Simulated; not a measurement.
H$_{3}$C–C, doublet: stretch scan

Starting geometry (PBE0/def2-TZVP stationary point for this spin, not checked as a minimum):

```yaml
atoms:
  - { symbol: C, position_ang: [-0.0118, 0.0000, 0.5946] }
  - { symbol: C, position_ang: [-0.0254, 0.0000, -0.8330] }
  - { symbol: H, position_ang: [1.1094, 0.0000, 0.6111] }
  - { symbol: H, position_ang: [-0.3330, 0.9129, 1.1148] }
  - { symbol: H, position_ang: [-0.3330, -0.9129, 1.1148] }
```

From there H3 moves along the line of the two atoms named below, all else staying in place; atoms are numbered as listed. Energies are in eV, counted from the starting geometry at the same level. Kohn–Sham curves are unrestricted where that lies lower.

Basis cc-pVDZ. Only valence electrons are correlated (noble-gas cores frozen). R marks a restricted (for open shells ROHF) determinant, U an unrestricted one.

Unrestricted rows (U, and Kohn–Sham where it breaks symmetry) aren't spin-pure: their determinants' ⟨S²⟩ exceeds S(S+1) by up to 0.33, so they mix in states of higher spin. Coupled cluster chose its determinant by a search with trial CCSD, here up to 0.06 eV above the lowest Hartree–Fock solution of its kind. The reference follows the lowest state, whose symmetry changes along the scan.

Full CI isn't at hand for all of this; UCCSDT(Q) serves as the reference, and is uncertain by the last step of the cluster series or more.

```json
{"distance C1-H3 (Å)": "0.888", "B2PLYP": "1.376"}
{"distance C1-H3 (Å)": "1.006", "B2PLYP": "0.275"}
{"distance C1-H3 (Å)": "1.121", "B2PLYP": "0.000"}
{"distance C1-H3 (Å)": "1.238", "B2PLYP": "0.144"}
{"distance C1-H3 (Å)": "1.375", "B2PLYP": "0.577"}
{"distance C1-H3 (Å)": "1.539", "B2PLYP": "1.242"}
{"distance C1-H3 (Å)": "3.019", "B2PLYP": "2.134"}
{"distance C1-H3 (Å)": "3.773", "B2PLYP": "2.127"}
```

Problem. Estimate the UCCSDT(Q) curve in cc-pVDZ from this one, knowing how B2PLYP differs from it in such a basis.

Solution. The computed UCCSDT(Q) values, in eV from the starting point, and the difference of B2PLYP against them:
```tsv
distance C1-H3 (Å)	UCCSDT(Q)	B2PLYP less UCCSDT(Q)
0.888	1.429	-0.053
1.006	0.295	-0.020
1.121	0.000	0.000
1.238	0.132	0.012
1.375	0.555	0.022
1.539	1.200	0.042
3.019	1.912	0.222
3.773	1.896	0.231
```

B2PLYP at 3.773 Å lies 0.231 eV (12 %) above the reference in this basis.

In so small a basis the reference is far from its limit. A double hybrid takes much of its correlation from a semilocal functional, which needs less basis, so its difference from the reference holds the reference's basis and frozen-core error beside its own.

Cost: 198 timed runs behind this (inputs of 5 atoms) needed 0.27 to 51 s of wall time each (median 1.4 s), on one thread of AMD EPYC 9R45. Among them: PBE0/cc-pVDZ (11 runs), 0.57 to 1.5 s each; B2PLYP/cc-pVDZ (11 runs), 0.72 to 2.6 s each; PBE/cc-pVDZ (11 runs), 0.87 to 2.6 s each; CCSD(T)/cc-pVDZ (22 runs), 1.1 to 5.5 s each; CCSDT(Q)/cc-pVDZ (22 runs), 18 to 51 s each. Launch command: `dft run in.yaml --threads 1 --pin off --events-out ev --progress --plain --max-ram 2393MiB`. Each time covers all that its run computed. The hosts were shared with other jobs. The program was a development build.
